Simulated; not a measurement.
Geometry optimisation, RKS PBE0/def2-SVP.

input.yaml

```yaml
crystal:
  periodic: [false, false, false]
  atoms:
    - { symbol: O, position_ang: [-0.26377, 1.34182, -0.69675] }
    - { symbol: C, position_ang: [0.37255, 0.35521, -0.0316] }
    - { symbol: C, position_ang: [-0.24954, -0.87074, 0.31014] }
    - { symbol: F, position_ang: [0.41018, -1.77013, 0.93888] }
    - { symbol: H, position_ang: [-1.18408, 1.17414, -0.95144] }
    - { symbol: H, position_ang: [0.84834, 0.78687, 0.89478] }
    - { symbol: H, position_ang: [1.34883, 0.13301, -0.54889] }
    - { symbol: H, position_ang: [-1.28251, -1.15018, 0.08487] }
total_charge: 1
basis:
  gaussian: { orbitals: def2-SVP }
hamiltonian:
  xc: pbe0
relax:
  f_tol: 0.02
  max_steps: 50
```

Run as:

```bash
$ dft run input.yaml --threads 1 --pin off --max-ram 2048MiB --backend cpu --events-out ev --progress --plain --runs-dir out
```

Q: Where does it end, and by what steps?

A: It did not converge within its limit. The force dipped under the threshold on the way, but the program's further checks kept it going. Limits of this set-up: the dipole of an ion depends on the origin. After 49 steps the energy has fallen by 1.295 eV; H6 moved furthest, 1.36 Å. Parted: C2–H6. Joined: C3–H6.

```json
{"step": "0", "energy less start (eV)": "0.0000", "largest force component (eV/Å)": "1.180", "accepted": "yes"}
{"step": "2", "energy less start (eV)": "-0.0637", "largest force component (eV/Å)": "0.132", "accepted": "yes"}
{"step": "4", "energy less start (eV)": "-0.0614", "largest force component (eV/Å)": "0.250", "accepted": "no"}
{"step": "6", "energy less start (eV)": "-0.0700", "largest force component (eV/Å)": "0.304", "accepted": "yes"}
{"step": "8", "energy less start (eV)": "-0.0762", "largest force component (eV/Å)": "0.279", "accepted": "yes"}
{"step": "10", "energy less start (eV)": "-0.1288", "largest force component (eV/Å)": "0.505", "accepted": "yes"}
{"step": "12", "energy less start (eV)": "-0.1716", "largest force component (eV/Å)": "1.672", "accepted": "yes"}
{"step": "14", "energy less start (eV)": "-0.2356", "largest force component (eV/Å)": "0.704", "accepted": "yes"}
{"step": "16", "energy less start (eV)": "-0.2780", "largest force component (eV/Å)": "0.426", "accepted": "yes"}
{"step": "18", "energy less start (eV)": "-0.3023", "largest force component (eV/Å)": "0.353", "accepted": "yes"}
{"step": "20", "energy less start (eV)": "-0.3258", "largest force component (eV/Å)": "0.072", "accepted": "yes"}
{"step": "22", "energy less start (eV)": "-0.3263", "largest force component (eV/Å)": "0.022", "accepted": "yes"}
{"step": "24", "energy less start (eV)": "-0.3265", "largest force component (eV/Å)": "0.037", "accepted": "yes"}
{"step": "26", "energy less start (eV)": "-0.3268", "largest force component (eV/Å)": "0.052", "accepted": "yes"}
{"step": "28", "energy less start (eV)": "-0.3235", "largest force component (eV/Å)": "0.480", "accepted": "no"}
{"step": "30", "energy less start (eV)": "-0.3303", "largest force component (eV/Å)": "0.047", "accepted": "yes"}
{"step": "32", "energy less start (eV)": "-0.3324", "largest force component (eV/Å)": "0.063", "accepted": "yes"}
{"step": "34", "energy less start (eV)": "-0.3338", "largest force component (eV/Å)": "0.061", "accepted": "yes"}
{"step": "36", "energy less start (eV)": "-0.3369", "largest force component (eV/Å)": "0.097", "accepted": "yes"}
{"step": "38", "energy less start (eV)": "-0.3506", "largest force component (eV/Å)": "0.364", "accepted": "yes"}
{"step": "40", "energy less start (eV)": "-0.4981", "largest force component (eV/Å)": "1.552", "accepted": "yes"}
{"step": "42", "energy less start (eV)": "-1.0201", "largest force component (eV/Å)": "1.391", "accepted": "yes"}
{"step": "44", "energy less start (eV)": "-1.1892", "largest force component (eV/Å)": "0.505", "accepted": "yes"}
{"step": "46", "energy less start (eV)": "-1.1886", "largest force component (eV/Å)": "1.721", "accepted": "no"}
{"step": "48", "energy less start (eV)": "-1.2855", "largest force component (eV/Å)": "0.133", "accepted": "yes"}
{"step": "49", "energy less start (eV)": "-1.2948", "largest force component (eV/Å)": "0.057", "accepted": "yes"}
```

```xyz
8
Properties=species:S:1:pos:R:3
O -0.581 1.201 -0.687
C 0.201 0.251 -0.445
C -0.071 -0.644 0.687
F 0.785 -1.672 0.688
H -0.334 1.780 -1.438
H 0.027 -0.025 1.610
H 1.104 0.086 -1.062
H -1.131 -0.976 0.648
```

The run took 5.5 min on 1 CPU thread of a shared host.
